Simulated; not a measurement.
Wavefunction ladder for `OC1C=C1`

| atom | x (Å) | y (Å) | z (Å) |
| --- | --- | --- | --- |
| O1 | -0.272 | -0.973 | 1.194 |
| C2 | 0.351 | -0.321 | 0.115 |
| C3 | 0.157 | 1.129 | 0.002 |
| C4 | -0.464 | 0.411 | -0.881 |
| H5 | -0.285 | -1.915 | 1.010 |
| H6 | 1.301 | -0.785 | -0.159 |
| H7 | 0.361 | 2.095 | 0.434 |
| H8 | -1.147 | 0.359 | -1.713 |

Charge 0, multiplicity 1. The geometry is a stationary point of PBE0-D4/def2-TZVP. It is one conformer, not always the lowest. Frozen core, restricted reference, the Gaussian-basis code of the program. CBS rows extrapolate triple and quadruple zeta; past MP2 they add the triple-zeta difference.

```json
{"basis": "def2-SVP", "HF (Eh)": "-190.54162", "MP2 corr.": "-0.58070", "CCSD corr.": "?", "(T)": "-0.02048", "CCSD(T) total": "?"}
{"basis": "def2-TZVPP", "HF (Eh)": "-190.76497", "MP2 corr.": "-0.71692", "CCSD corr.": "-0.73587", "(T)": "-0.03277", "CCSD(T) total": "-191.53361"}
{"basis": "def2-QZVPP", "HF (Eh)": "?", "MP2 corr.": "?", "CCSD corr.": "–", "(T)": "–", "CCSD(T) total": "–"}
{"basis": "CBS(def2)", "HF (Eh)": "-190.77496", "MP2 corr.": "?", "CCSD corr.": "-0.82378", "(T)": "as TZ", "CCSD(T) total": "?"}
```

Q: Fill in the withheld values. (An estimate is asked.)

A: The calculation gave: def2-SVP CCSD corr.: -0.60948; def2-SVP CCSD(T) total: -191.17158; def2-QZVPP HF (Eh): -190.77375; def2-QZVPP MP2 corr.: -0.76742; CBS(def2) MP2 corr.: -0.80483; CBS(def2) CCSD(T) total: -191.63151.

Wall-clock times of runs on this molecule (8 atoms): PBE0-D4/def2-SVP single point, 0.7 s; PBE0-D4/def2-TZVPP single point, 2.2 s; PBE0-D4/def2-QZVPP single point, 5.5 s; MP2/def2-QZVPP single point, 14 s; CCSD(T)/def2-TZVPP single point, 32 s; PBE0-D4/def2-TZVP vibrational analysis, 1.7 min. They ran on 2 threads of Intel Xeon Platinum 8375C. The hosts were shared, so the times are rough. The program was a development build.
